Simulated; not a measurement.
Input:

```yaml
crystal:
  periodic: [false, false, false]
  atoms:
    - { symbol: B, position_ang: [0.055875, -0.41806, 0.059194] }
    - { symbol: H, position_ang: [-0.036615, -0.983949, 1.117219] }
    - { symbol: Cl, position_ang: [1.674213, -0.277031, -0.649923] }
    - { symbol: H, position_ang: [-0.883031, -0.167363, -0.650131] }
    - { symbol: Si, position_ang: [0.455417, 2.499712, 1.020623] }
    - { symbol: H, position_ang: [1.776119, 2.289479, 1.674181] }
    - { symbol: H, position_ang: [0.608844, 2.956747, -0.386064] }
    - { symbol: H, position_ang: [-0.382289, 3.454571, 1.804091] }
    - { symbol: H, position_ang: [-0.260932, 1.169895, 1.00571] }
basis:
  gaussian: { orbitals: def2-SVP }
hamiltonian:
  xc: r2scan
neb:
  order_check: false
  images: 5
  f_tol: 0.05
  max_iterations: 60
  final_atoms:
    - { symbol: B, position_ang: [0.28540207, 0.64969321, -0.45255669] }
    - { symbol: H, position_ang: [-0.54774592, -0.76280532, 1.990447] }
    - { symbol: Cl, position_ang: [1.6833963, -0.28893779, -0.94448434] }
    - { symbol: H, position_ang: [-0.78939971, 0.20957998, -0.78338435] }
    - { symbol: Si, position_ang: [0.56114604, 2.39403756, 0.5317342] }
    - { symbol: H, position_ang: [1.69088514, 2.29183629, 1.50628975] }
    - { symbol: H, position_ang: [0.92137134, 3.43824711, -0.48241651] }
    - { symbol: H, position_ang: [-0.66698381, 2.85420014, 1.25002181] }
    - { symbol: H, position_ang: [-0.13047044, -0.26185018, 2.37924914] }
  initial_path:
    images:
      - { positions_ang: [[0.055875, -0.41806, 0.059194], [-0.036615, -0.983949, 1.117219], [1.674213, -0.277031, -0.649923], [-0.883031, -0.167363, -0.650131], [0.455417, 2.499712, 1.020623], [1.776119, 2.289479, 1.674181], [0.608844, 2.956747, -0.386064], [-0.382289, 3.454571, 1.804091], [-0.260932, 1.169895, 1.00571]] }
      - { positions_ang: [[0.037969, -0.27566545, 0.03276961], [-0.03748486, -0.65775819, 1.25124482], [1.66189784, -0.18478718, -0.73547867], [-0.92599395, -0.10278985, -0.64756022], [0.46552389, 2.35894206, 0.9211455], [1.70155542, 2.19347684, 1.68816793], [0.71334319, 2.94021447, -0.38971551], [-0.4893473, 3.19224068, 1.64597352], [-0.11986222, 1.06012762, 1.22835301]] }
      - { positions_ang: [[0.020063, -0.1332709, 0.00634522], [-0.03835473, -0.33156739, 1.38527063], [1.64958268, -0.09254336, -0.82103434], [-0.96895689, -0.03821669, -0.64498944], [0.47563078, 2.21817212, 0.82166801], [1.62699185, 2.09747467, 1.70215486], [0.81784237, 2.92368193, -0.39336701], [-0.5964056, 2.92991036, 1.48785605], [0.02120755, 0.95036025, 1.45099603]] }
      - { positions_ang: [[0.002157, 0.00912366, -0.02007917], [-0.03922459, -0.00537658, 1.51929645], [1.63726751, -0.00029954, -0.90659], [-1.01191984, 0.02635646, -0.64241866], [0.48573766, 2.07740219, 0.72219051], [1.55242827, 2.00147251, 1.71614179], [0.92234156, 2.9071494, -0.39701852], [-0.70346391, 2.66758004, 1.32973857], [0.16227733, 0.84059287, 1.67363904]] }
      - { positions_ang: [[0.09657202, 0.22264684, -0.16423835], [-0.2087317, -0.25785283, 1.67634663], [1.65264377, -0.09651229, -0.91922145], [-0.93774646, 0.08743097, -0.68940722], [0.51087379, 2.18294731, 0.65870508], [1.59858056, 2.09826044, 1.64619111], [0.92201815, 3.08418197, -0.42548452], [-0.69130387, 2.72978674, 1.30316631], [0.06469474, 0.47311185, 1.90884241]] }
      - { positions_ang: [[0.19098705, 0.43617002, -0.30839752], [-0.37823881, -0.51032908, 1.83339682], [1.66802003, -0.19272504, -0.9318529], [-0.86357308, 0.14850548, -0.73639579], [0.53600991, 2.28849243, 0.59521964], [1.64473285, 2.19504837, 1.57624043], [0.92169474, 3.26121454, -0.45395052], [-0.67914384, 2.79199344, 1.27659406], [-0.03288785, 0.10563084, 2.14404577]] }
      - { positions_ang: [[0.28540207, 0.64969321, -0.45255669], [-0.54774592, -0.76280532, 1.990447], [1.6833963, -0.28893779, -0.94448434], [-0.78939971, 0.20957998, -0.78338435], [0.56114604, 2.39403756, 0.5317342], [1.69088514, 2.29183629, 1.50628975], [0.92137134, 3.43824711, -0.48241651], [-0.66698381, 2.85420014, 1.25002181], [-0.13047044, -0.26185018, 2.37924914]] }
```

Command:

```bash
$ dft run input.yaml --threads 2 --pin off --max-ram 3072MiB --backend cpu --events-out ev --progress --plain --runs-dir out
```

Hardware: 2 threads of Arm Neoverse V1, on a shared host.

Task: Roughly how long does this run take, and how much memory?

Result: 4.2 min, with a peak of 0.16 GiB, for 19 band iterations.
